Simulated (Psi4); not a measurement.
# N2O (nitrous oxide): r2SCAN/6-311+G(d,p) (sweep point 7), part 2 of 2

Psi4 1.11. Earlier steps stand in the parts before.

## Step 3: The triplet, same level

job.inp reads:

```
memory 1600 mb

molecule system {
  0 3
  N     -0.96697286     1.89218277    -0.31728502
  N     -0.01587370     0.03118048    -0.00529123
  O      0.98284656    -1.92336325     0.32257625
  units au
  symmetry c1
}

set reference uks
set puream true
set scf_type pk
set dft_radial_points 99
set dft_spherical_points 590
set d_convergence 1e-10
set e_convergence 1e-10
set maxiter 150

energy_value, wavefunction = energy("r2scan/6-311+G**", return_wfn=True)
print_variables()
```

Launch:

```console
$ psi4 -i job.inp -o job.out -n 1
```

job.out:

```text
Psi4 1.11 release

   => Loading Basis Set <=

    Name: 6-311+G**
    Role: ORBITAL
    Keyword: BASIS

         ---------------------------------------------------------
                                   SCF
                              UKS Reference
                        1 Threads,   1525 MiB Core
         ---------------------------------------------------------

  ==> Geometry <==

    Molecular point group: c1
    Full point group: C1v

    Geometry (in Bohr), charge = 0, multiplicity = 3:

       Center              X                  Y                   Z               Mass
    ------------   -----------------  -----------------  -----------------  -----------------
         N            0.000059869207     0.000073414150     2.247362541015    14.003074004430
         N            0.000059869207     0.000073414150     0.134246533660    14.003074004430
         O           -0.000104827435    -0.000128543828    -2.085028205246    15.994914619570

  Running in c1 symmetry.

  Rotational constants: A = 391335714.79660  B =      0.42843  C =      0.42843 [cm^-1]
  Rotational constants: A = 11731949584206.10156  B =  12844.01758  C =  12844.01756 [MHz]
  Nuclear repulsion =   61.347861697462967

  Charge       = 0
  Multiplicity = 3
  Electrons    = 22
  Nalpha       = 12
  Nbeta        = 10

  ==> Algorithm <==

  SCF Algorithm Type is PK.
  DIIS enabled.
  MOM disabled.
  Fractional occupation disabled.
  Guess Type is SAD.
  Energy threshold   = 1.00e-10
  Density threshold  = 1.00e-10
  Integral threshold = 1.00e-12

  ==> Primary Basis <==

  Basis Set: 6-311+G**
    Blend: 6-311+G**
    Number of shells: 30
    Number of basis functions: 66
    Number of Cartesian functions: 69
    Spherical Harmonics?: true
    Max angular momentum: 2

  ==> DFT Potential <==

   => LibXC <=

    Version 7.1.2

   => Composite Functional: R2SCAN <=

    r2SCAN Meta-GGA XC Functional  (0.1021/acs.jpclett.0c02405)

    Deriv               =              1
    GGA                 =           TRUE
    Meta                =           TRUE

    Exchange Hybrid     =          FALSE
    MP2 Hybrid          =          FALSE

   => Exchange Functionals <=

    1.0000   XC_MGGA_X_R2SCAN

   => Correlation Functionals <=

    1.0000   XC_MGGA_C_R2SCAN

   => LibXC Density Thresholds  <==

    XC_MGGA_C_R2SCAN:  1.00E-15
    XC_MGGA_X_R2SCAN:  1.00E-11

   => Molecular Quadrature <=

    Radial Scheme          =       TREUTLER
    Pruning Scheme         =           NONE
    Nuclear Scheme         =       TREUTLER

    Blocking Scheme        =         OCTREE
    BS radius alpha        =              1
    Pruning alpha          =              1
    Radial Points          =             99
    Spherical Points       =            590
    Total Points           =         170999
    Total Blocks           =           1306
    Max Points             =            256
    Max Functions          =             66
    Weights Tolerance      =       1.00E-15

  ==> Integral Setup <==

  Using in-core PK algorithm.
   Calculation information:
      Number of atoms:                   3
      Number of AO shells:              30
      Number of primitives:             57
      Number of atomic orbitals:        69
      Number of basis functions:        66

      Integral cutoff                 1.00e-12
      Number of threads:                 1

  Performing in-core PK
  Using 4890732 doubles for integral storage.
  We computed 105040 shell quartets total.
  Whereas there are 108345 unique shell quartets.

  ==> DiskJK: Disk-Based J/K Matrices <==

    J tasked:                  Yes
    K tasked:                   No
    wK tasked:                  No
    Memory [MiB]:              414
    Schwarz Cutoff:          1E-12

  Cached 100.0% of DFT collocation blocks in 0.712 [GiB].

  Minimum eigenvalue in the overlap matrix is 5.3339007173E-05.
  Reciprocal condition number of the overlap matrix is 9.0919457598E-06.
    Using symmetric orthogonalization.

  ==> Pre-Iterations <==

  SCF Guess: Superposition of Atomic Densities via on-the-fly atomic UHF (no occupation information).

   -------------------------
    Irrep   Nso     Nmo
   -------------------------
     A         66      66
   -------------------------
    Total      66      66
   -------------------------

  ==> Iterations <==

                        Total Energy        Delta E     RMS |[F,P]|

   @UKS iter SAD:  -184.39855893570561   -1.84399e+02   0.00000e+00
   @UKS iter   1:  -184.29274475341114    1.05814e-01   8.11661e-03 DIIS/ADIIS
   @UKS iter   2:  -183.64851509890352    6.44230e-01   1.69416e-02 DIIS/ADIIS
   @UKS iter   3:  -184.37162527948914   -7.23110e-01   4.73269e-03 DIIS/ADIIS
   @UKS iter   4:  -184.41012180652581   -3.84965e-02   1.50995e-03 DIIS/ADIIS
   @UKS iter   5:  -184.41341814945991   -3.29634e-03   4.86557e-04 DIIS/ADIIS
   @UKS iter   6:  -184.41375620317757   -3.38054e-04   2.76704e-04 DIIS/ADIIS
   @UKS iter   7:  -184.41387905533821   -1.22852e-04   3.01218e-05 DIIS
   @UKS iter   8:  -184.41388174136210   -2.68602e-06   8.22531e-06 DIIS
   @UKS iter   9:  -184.41388200672142   -2.65359e-07   3.38614e-06 DIIS
   @UKS iter  10:  -184.41388204397671   -3.72553e-08   5.74299e-07 DIIS
   @UKS iter  11:  -184.41388204637215   -2.39544e-09   1.86317e-07 DIIS
   @UKS iter  12:  -184.41388204661922   -2.47070e-10   4.80196e-08 DIIS
   @UKS iter  13:  -184.41388204663355   -1.43245e-11   1.81762e-08 DIIS
   @UKS iter  14:  -184.41388204663417   -6.25278e-13   1.85126e-09 DIIS
   @UKS iter  15:  -184.41388204663468   -5.11591e-13   7.67449e-10 DIIS
   @UKS iter  16:  -184.41388204663457    1.13687e-13   3.38786e-10 DIIS
   @UKS iter  17:  -184.41388204663468   -1.13687e-13   1.52156e-10 DIIS
   @UKS iter  18:  -184.41388204663463    5.68434e-14   1.43297e-10 DIIS
   @UKS iter  19:  -184.41388204663446    1.70530e-13   1.42693e-10 DIIS
   @UKS iter  20:  -184.41388204663457   -1.13687e-13   1.42554e-10 DIIS
   @UKS iter  21:  -184.41388204663457    0.00000e+00   1.42553e-10 DIIS
   @UKS iter  22:  -184.41388204663454    2.84217e-14   1.42552e-10 DIIS
   @UKS iter  23:  -184.41388204663451    2.84217e-14   1.42550e-10 DIIS
   @UKS iter  24:  -184.41388204663454   -2.84217e-14   1.42475e-10 DIIS
   @UKS iter  25:  -184.41388204663485   -3.12639e-13   1.41706e-10 DIIS
   @UKS iter  26:  -184.41388204663562   -7.67386e-13   1.35301e-10 DIIS
   @UKS iter  27:  -184.41388204663829   -2.67164e-12   2.12948e-10 DIIS
   @UKS iter  28:  -184.41388204663863   -3.41061e-13   3.54601e-10 DIIS
   @UKS iter  29:  -184.41388204664150   -2.87059e-12   1.71751e-09 DIIS
   @UKS iter  30:  -184.41388204664142    8.52651e-14   1.74512e-09 DIIS
   @UKS iter  31:  -184.41388204664145   -2.84217e-14   2.28559e-09 DIIS
   @UKS iter  32:  -184.41388204664139    5.68434e-14   1.93129e-09 DIIS
   @UKS iter  33:  -184.41388204664173   -3.41061e-13   1.45919e-09 DIIS
   @UKS iter  34:  -184.41388204664150    2.27374e-13   4.67633e-10 DIIS
   @UKS iter  35:  -184.41388204664150    0.00000e+00   5.28224e-11 DIIS
  Energy and wave function converged.

  ==> Post-Iterations <==

   Electrons on quadrature grid:
      Nalpha   =   11.9999999867 ; deviation = -1.332e-08
      Nbeta    =    9.9999999884 ; deviation = -1.161e-08
      Ntotal   =   21.9999999751 ; deviation = -2.492e-08

   @Spin Contamination Metric:   7.272783117E-03
   @S^2 Expected:                2.000000000E+00
   @S^2 Observed:                2.007272783E+00
   @S   Expected:                1.000000000E+00
   @S   Observed:                1.000000000E+00

    Orbital Energies [Eh]
    ---------------------

    Alpha Occupied:

       1A    -19.112409     2A    -14.311726     3A    -14.245942
       4A     -1.243838     5A     -1.074578     6A     -0.613246
       7A     -0.577861     8A     -0.538324     9A     -0.446468
      10A     -0.391487    11A     -0.342668    12A     -0.095614

    Alpha Virtual:

      13A     -0.042663    14A      0.004409    15A      0.104433
      16A      0.107213    17A      0.109130    18A      0.146274
      19A      0.161679    20A      0.180532    21A      0.183013
      22A      0.252165    23A      0.280718    24A      0.282456
      25A      0.334132    26A      0.362093    27A      0.618735
      28A      0.694095    29A      0.713544    30A      0.798396
      31A      0.828397    32A      0.838291    33A      0.899493
      34A      1.029359    35A      1.056416    36A      1.066121
      37A      1.171047    38A      1.272186    39A      1.572179
      40A      1.593408    41A      1.595645    42A      1.599726
      43A      1.693663    44A      2.060506    45A      2.067320
      46A      2.481626    47A      2.517985    48A      2.676900
      49A      2.707700    50A      2.709776    51A      3.271711
      52A      3.379980    53A      3.425299    54A      3.751870
      55A      3.793685    56A      3.966365    57A      4.016791
      58A      4.029578    59A      4.436745    60A      4.626569
      61A      4.958651    62A      5.011420    63A      5.764195
      64A     35.265211    65A     36.394659    66A     50.007541

    Beta Occupied:

       1A    -19.090176     2A    -14.296966     3A    -14.223973
       4A     -1.205862     5A     -1.029409     6A     -0.575284
       7A     -0.525011     8A     -0.477847     9A     -0.403706
      10A     -0.322204

    Beta Virtual:

      11A     -0.256493    12A     -0.021401    13A      0.022069
      14A      0.036307    15A      0.120649    16A      0.123524
      17A      0.137458    18A      0.184781    19A      0.189047
      20A      0.206838    21A      0.215755    22A      0.273952
      23A      0.301022    24A      0.310258    25A      0.355735
      26A      0.381497    27A      0.649908    28A      0.729474
      29A      0.750165    30A      0.850686    31A      0.859723
      32A      0.882516    33A      0.927652    34A      1.074021
      35A      1.090769    36A      1.106917    37A      1.192214
      38A      1.330980    39A      1.606930    40A      1.633782
      41A      1.660933    42A      1.667809    43A      1.741401
      44A      2.143744    45A      2.156029    46A      2.529877
      47A      2.565018    48A      2.721895    49A      2.783367
      50A      2.798955    51A      3.310929    52A      3.444634
      53A      3.484305    54A      3.820856    55A      3.855876
      56A      4.049648    57A      4.064163    58A      4.088868
      59A      4.465091    60A      4.666075    61A      5.035121
      62A      5.080357    63A      5.801283    64A     35.265731
      65A     36.393565    66A     50.010163

    Final Occupation by Irrep:
              A
    DOCC [    10 ]
    SOCC [     2 ]
    NA   [    12 ]
    NB   [    10 ]

  @UKS Final Energy:  -184.41388204664150

   => Energetics <=

    Nuclear Repulsion Energy =             61.3478616974629674
    One-Electron Energy =                -371.8957194060648703
    Two-Electron Energy =                 148.4406936008198841
    DFT Exchange-Correlation Energy =     -22.3067179388594923
    Empirical Dispersion Energy =           0.0000000000000000
    VV10 Nonlocal Energy =                  0.0000000000000000
    Total Energy =                       -184.4138820466415041

  UHF NO Occupations:
  HONO-2 :   10  A 1.9984714
  HONO-1 :   11  A 1.0000000
  HONO-0 :   12  A 1.0000000
  LUNO+0 :   13  A 0.0015286
  LUNO+1 :   14  A 0.0013147
  LUNO+2 :   15  A 0.0004607
  LUNO+3 :   16  A 0.0001658

Computation Completed

Properties will be evaluated at   0.000000,   0.000000,   0.000000 [a0]

Properties computed using the SCF density matrix

 Multipole Moments:

 ------------------------------------------------------------------------------------
     Multipole            Electronic (a.u.)      Nuclear  (a.u.)        Total (a.u.)
 ------------------------------------------------------------------------------------

 L = 1.  Multiply by 2.5417464519 to convert [e a0] to [Debye]
 Dipole X            :         -0.0000017           -0.0000005           -0.0000021
 Dipole Y            :         -0.0000021           -0.0000006           -0.0000026
 Dipole Z            :         -0.4290151           -0.0089621           -0.4379772
 Magnitude           :                                                    0.4379772

 ------------------------------------------------------------------------------------

	total time  =         79 seconds =       1.32 minutes

  Variable Map:
  ----------------------------------------------------------------------------
  "CURRENT ENERGY"              =>    -184.413882046642
  "CURRENT REFERENCE ENERGY"    =>    -184.413882046642
  "DD SOLVATION ENERGY"         =>       0.000000000000
  "DFT FUNCTIONAL TOTAL ENERGY" =>    -184.413882046642
  "DFT TOTAL ENERGY"            =>    -184.413882046642
  "DFT VV10 ENERGY"             =>       0.000000000000
  "DFT XC ENERGY"               =>     -22.306717938859
  "GRID ELECTRONS ALPHA"        =>      11.999999986684
  "GRID ELECTRONS BETA"         =>       9.999999988391
  "GRID ELECTRONS TOTAL"        =>      21.999999975076
  "NUCLEAR REPULSION ENERGY"    =>      61.347861697463
  "ONE-ELECTRON ENERGY"         =>    -371.895719406065
  "PCM POLARIZATION ENERGY"     =>       0.000000000000
  "PE ENERGY"                   =>       0.000000000000
  "SCF ITERATION ENERGY"        =>    -184.413882046642
  "SCF ITERATIONS"              =>      35.000000000000
  "SCF TOTAL ENERGY"            =>    -184.413882046642
  "TWO-ELECTRON ENERGY"         =>     148.440693600820
  "XC GRID RADIAL POINTS"       =>      99.000000000000
  "XC GRID SPHERICAL POINTS"    =>     590.000000000000
  "XC GRID TOTAL POINTS"        =>  170999.000000000000

  Array Variable Map:
  ----------------------------------------------------------------------------
  "CURRENT DIPOLE"              =>      -0.000002123265 ... -0.437977249607 1 by 3
  "SCF DIPOLE"                  =>      -0.000002123265 ... -0.437977249607 1 by 3
  "SCF TOTAL ENERGIES"          =>    -184.398558935706 ... -184.413882046642 1 by 36

    Psi4 run time: 0:01:19.05
```

Wall time 81 s (1 thread of AMD EPYC 7R43 (Zen 3), shared host); peak memory 0.97 GiB.

## Step 4: Outcome

What follows sums up all 2 parts.

Level: r2SCAN/6-311+G** (sweep point 7).

| quantity | value |
| --- | --- |
| singlet: total energy | -184.63338 Eh |
| singlet: dipole moment | 0.06 D |
| singlet: HOMO energy | -8.76 eV |
| singlet: LUMO energy | -1.27 eV |
| singlet: HOMO–LUMO gap | 7.50 eV |
| triplet: total energy | -184.41388 Eh |
| triplet: dipole moment | 1.11 D |
| triplet: HOMO energy (highest over α and β) | -2.60 eV |
| triplet: ⟨S²⟩ | 2.007 |
| vertical energy of the triplet above the singlet | 5.973 eV |

**Reading.** At this shape the triplet lies 5.97 eV (576 kJ/mol) above the singlet.
